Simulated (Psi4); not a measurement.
**CH4NO (SMILES CN[O]): UHF/3-21G**

Aim: the vertical ionisation energy of CH4NO at UHF/3-21G, from 2 runs. 

Program for the calculation: Psi4 1.11.

2 further runs of the same task are left out: 2 set aside as unsound or not needed.

**1. The molecule**

The species is CH4NO (7 atoms), meant as a doublet with charge 0. SMILES: `CN[O]`. Geometry: relaxed at GFN2-xTB.

Bond lengths: C1–N2 1.433 Å, N2–O3 1.274 Å, C1–H4 1.096 Å, C1–H5 1.089 Å, C1–H6 1.091 Å, N2–H7 1.020 Å. Angles: C1–N2–O3 122.3°, C1–N2–H7 117.9°, O3–N2–H7 117.6°, N2–C1–H4 111.4°, N2–C1–H5 108.2°, N2–C1–H6 109.7°, H4–C1–H5 108.8°, H4–C1–H6 108.6°, H5–C1–H6 110.1°.

**2. The energy at UHF/3-21G**

The input, job.py:

```python
import psi4

psi4.set_memory('1600 MB')
psi4.set_num_threads(1)
psi4.core.set_output_file('output.dat', False)

mol = psi4.geometry("""
0 2
C      0.325120     0.313760    -0.429440
N     -0.331860    -0.473290     0.571570
O     -1.506630    -0.939540     0.409460
H      0.223300     1.385940    -0.226040
H     -0.134590     0.093780    -1.391340
H      1.386710     0.063100    -0.455700
H      0.037950    -0.443760     1.521490
symmetry c1
no_reorient
no_com
""")

psi4.set_options({
    'basis': '3-21G',
    'reference': 'uhf',
    'puream': True,
    'e_convergence': 1e-09,
    'd_convergence': 1e-08,
    'scf_type': 'pk',
    'maxiter': 200,
})

result, w = psi4.energy('scf', molecule=mol, return_wfn=True)
print('E =', round(result, 9))
```

Run with:

```console
$ python job.py
```

output.dat:

```text
[...]
  Running in c1 symmetry.
[...]
  Nuclear repulsion =   76.794418465859195
[...]
  Multiplicity = 2
[...]
  Nalpha       = 13
  Nbeta        = 12
[...]
    Number of basis functions: 35
[...]
   @UHF iter   1:  -168.36348769235755   -6.04438e-01   1.16954e-02 DIIS/ADIIS
[...]
   @UHF iter  19:  -168.47607592361999   -2.64322e-12   8.65735e-09 DIIS
[...]
   @S^2 Observed:                7.568348465E-01
[...]
    Orbital Energies [Eh]
    ---------------------
    Alpha Occupied:
       1A    -20.487355     2A    -15.552849     3A    -11.207272
       4A     -1.466457     5A     -1.114579     6A     -0.905443
       7A     -0.717162     8A     -0.693351     9A     -0.641176
      10A     -0.576124    11A     -0.557692    12A     -0.462688
      13A     -0.368265
    Alpha Virtual:
      14A      0.264928    15A      0.301252    16A      0.317951
      17A      0.338376    18A      0.421745    19A      0.544479
      20A      0.937557    21A      0.961412    22A      0.973469
      23A      1.227961    24A      1.283939    25A      1.294320
[...]
  @UHF Final Energy:  -168.47607592361999
   => Energetics <=
    Nuclear Repulsion Energy =             76.7944184658591951
    One-Electron Energy =                -381.9148618172797569
    Two-Electron Energy =                 136.6443674278006029
    Total Energy =                       -168.4760759236199874
  UHF NO Occupations:
  HONO-2 :   11  A 1.9992391
  HONO-1 :   12  A 1.9980338
[...]
 Multipole Moments:
 ------------------------------------------------------------------------------------
     Multipole            Electronic (a.u.)      Nuclear  (a.u.)        Total (a.u.)
 ------------------------------------------------------------------------------------
 L = 1.  Multiply by 2.5417464519 to convert [e a0] to [Debye]
 Dipole X            :         21.5803549          -20.6206348            0.9597201
 Dipole Y            :         15.4297994          -14.8300604            0.5997390
 Dipole Z            :         -7.7319368            7.8394154            0.1074787
 Magnitude           :                                                    1.1367943
[...]
```

The script printed:

```text
E = -168.476075924
```

Wall time 1.1 s (1 thread of AMD EPYC 9R45 (Zen 5), shared host); peak memory 0.18 GiB.

**3. The singlet cation: energy and gradient at HF/3-21G**

The input, ch4no_ase.py:

```python
import numpy as np
from ase.calculators.psi4 import Psi4
from ase import Atoms

atoms = Atoms(['C', 'N', 'O', 'H', 'H', 'H', 'H'], positions=[
    [0.325120, 0.313760, -0.429440],
    [-0.331860, -0.473290, 0.571570],
    [-1.506630, -0.939540, 0.409460],
    [0.223300, 1.385940, -0.226040],
    [-0.134590, 0.093780, -1.391340],
    [1.386710, 0.063100, -0.455700],
    [0.037950, -0.443760, 1.521490],
])
calc = Psi4(atoms=atoms, method='hf', basis='3-21G', memory='1600MB', num_threads=1, charge=1, multiplicity=1, label='psi4-calc')
calc.psi4.set_options({'puream': True, 'e_convergence': 1e-09, 'd_convergence': 1e-08, 'scf_type': 'pk'})
atoms.calc = calc

forces = atoms.get_forces()
print(f'energy: {atoms.get_potential_energy():.6f} eV')
print('forces / eV A^-1')
print(np.round(forces, 5))
```

Run with:

```console
$ python ch4no_ase.py
```

psi4-calc.dat:

```text
[...]
  Running in c1 symmetry.
[...]
  Nuclear repulsion =   76.794418465859195
[...]
  Multiplicity = 1
[...]
  Nalpha       = 12
  Nbeta        = 12
[...]
    Number of basis functions: 35
[...]
   @RHF iter   1:  -168.00089009846528   -2.41841e-01   1.48069e-02 DIIS/ADIIS
[...]
   @RHF iter  16:  -168.15456241020766   -3.12639e-13   3.78060e-09 DIIS
[...]
    Orbital Energies [Eh]
    ---------------------
    Doubly Occupied:
       1A    -20.917706     2A    -16.000922     3A    -11.473473
       4A     -1.825056     5A     -1.437457     6A     -1.217932
       7A     -1.054374     8A     -0.978881     9A     -0.934634
      10A     -0.824095    11A     -0.820393    12A     -0.788832
[...]
  @RHF Final Energy:  -168.15456241020766
   => Energetics <=
    Nuclear Repulsion Energy =             76.7944184658591951
    One-Electron Energy =                -373.3504506826442366
    Two-Electron Energy =                 128.4014698065774098
    Total Energy =                       -168.1545624102076602
[...]
 Multipole Moments:
 ------------------------------------------------------------------------------------
     Multipole            Electronic (a.u.)      Nuclear  (a.u.)        Total (a.u.)
 ------------------------------------------------------------------------------------
 L = 1.  Multiply by 2.5417464519 to convert [e a0] to [Debye]
 Dipole X            :         -2.1910489            3.3131453            1.1220964
 Dipole Y            :         -1.7999687            2.3951197            0.5951511
 Dipole Z            :          1.6261052           -1.2376387            0.3884665
 Magnitude           :                                                    1.3282362
[...]
  -Total Gradient:
     Atom            X                  Y                   Z
    ------   -----------------  -----------------  -----------------
       1       -0.019232555019    -0.008707236666     0.045510838269
       2        0.107044442513     0.014256401596    -0.014596116658
       3       -0.096404592068    -0.028220854629    -0.012349253364
       4        0.003236240348     0.007937559448    -0.007117893508
       5       -0.002923024033    -0.000991982880    -0.005536991996
       6        0.006251155491     0.000092557518    -0.002695785100
       7        0.002028332768     0.015633555613    -0.003214797643
[...]
```

Standard output:

```text
energy: -4575.718710 eV
forces / eV A^-1
[[ 9.88980e-01  4.47740e-01 -2.34026e+00]
 [-5.50445e+00 -7.33090e-01  7.50560e-01]
 [ 4.95732e+00  1.45117e+00  6.35020e-01]
 [-1.66410e-01 -4.08170e-01  3.66020e-01]
 [ 1.50310e-01  5.10100e-02  2.84720e-01]
 [-3.21450e-01 -4.76000e-03  1.38620e-01]
 [-1.04300e-01 -8.03910e-01  1.65310e-01]]
```

Wall time 1.2 s (1 thread of AMD EPYC 9R45 (Zen 5), shared host); peak memory 0.19 GiB.

**4. Outcome**

Level: UHF/3-21G.

```
                                          quantity          value
                       doublet CH4NO: total energy  -168.47608 Eh
                      doublet CH4NO: dipole moment         2.89 D
 doublet CH4NO: HOMO energy (highest over α and β)      -10.02 eV
  doublet CH4NO: LUMO energy (lowest over α and β)        5.58 eV
                               doublet CH4NO: ⟨S²⟩          0.757
                      singlet cation: total energy  -168.15456 Eh
                       singlet cation: HOMO energy      -21.47 eV
                       singlet cation: LUMO energy       -6.92 eV
                     singlet cation: HOMO–LUMO gap       14.55 eV
          singlet cation: largest force on an atom     5.604 eV/Å
vertical ionisation energy (to the singlet cation)       8.749 eV
```

Removing an electron at fixed nuclei costs 8.75 eV (202 kcal/mol). Only the singlet of the ionised species was computed; a triplet could lie lower.
